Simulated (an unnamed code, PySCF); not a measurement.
Gas-phase reaction (SMILES): N#CC(F)(F)F + 7 [H][H] (H2) → 2 C (CH4) + 3 F (HF) + N (NH3); energy of full hydrogenation.

Geometries: B3LYP-D3(BJ)/def2-TZVP minima from the unnamed code. Cores are frozen in the correlated levels unless marked. No spin-orbit coupling. Non-relativistic. CBS marks a two-point X^-3 extrapolation of the correlation energy; Hartree-Fock from the larger set. The bracket is a focal-point correction in the basis named. Thermal terms are rigid-rotor harmonic-oscillator values from B3LYP-D3(BJ) frequencies (PySCF) at 298.15 K and 1 atm. 1 Eh = 627.5095 kcal/mol.

```
species      E, RI-MP2/CBS(cc-pVTZ,cc-pVQZ)+[CCSD(T)-MP2]/cc-pVTZ (unnamed code) (Eh)  E, r2SCAN-D4/def2-TZVPD (unnamed code + dftd4) (Eh)  H - E (Eh)  G - E (Eh)
-----------  ------------------------------------------------------------------  ---------------------------------------------  ----------  ----------
N#CC(F)(F)F                                                          -430.13069                                     -430.45674     0.02855    -0.00531
[H][H] (H2)                                                            -1.17529                                       -1.17100     0.01336    -0.00144
C (CH4)                                                               -40.46125                                      -40.49957     0.04840     0.02728
F (HF)                                                               -100.39237                                     -100.44728     0.01259    -0.00713
N (NH3)                                                               -56.50668                                      -56.54744     0.03799     0.01614
```

Question: Work out ΔE and ΔH, ΔG, ΔS and the equilibrium constant at 298.15 K at the first level, then ΔH at the second.

Answer: 
1. ΔE = [2×(-40.46125) + 3×(-100.39237) + (-56.50668)] - [(-430.13069) + 7×(-1.17529)] = -0.24857 Eh = -156.0 kcal/mol at RI-MP2/CBS(cc-pVTZ,cc-pVQZ)+[CCSD(T)-MP2]/cc-pVTZ.
2. The terms H - E add up to 0.05049 Eh, so ΔH = (-0.24857 + (0.05049))×627.5095 = -124.3 kcal/mol.
3. The terms G - E add up to 0.06470 Eh, so ΔG = -115.4 kcal/mol, and ΔS = (0.05049 - (0.06470))×627509.5/298.15 = -29.9 cal/(mol K).
4. log10 K = -ΔG/(RT ln 10) = 84.6, with RT ln 10 = 1.3642 kcal/mol.
5. At r2SCAN-D4/def2-TZVPD the same steps give ΔE = -147.3 and ΔH = -115.6 kcal/mol, a shift of +8.7 from the first level.
6. Tabulated enthalpies of formation (N#CC(F)(F)F -118.4 kcal/mol, G2/97 table; [H][H] (H2) 0.0 kcal/mol, zero by definition; C (CH4) -17.8 kcal/mol, ATcT 1.112; F (HF) -65.2 kcal/mol, ATcT 1.112; N (NH3) -10.9 kcal/mol, ATcT 1.112) give ΔH = -123.7, so the errors are -0.6 and +8.1 kcal/mol; the tables hold anharmonic motion, scalar relativity, which both levels lack, and core correlation, which the frozen-core level lacks. G2/97 and CRC values are older and not checked against later work.
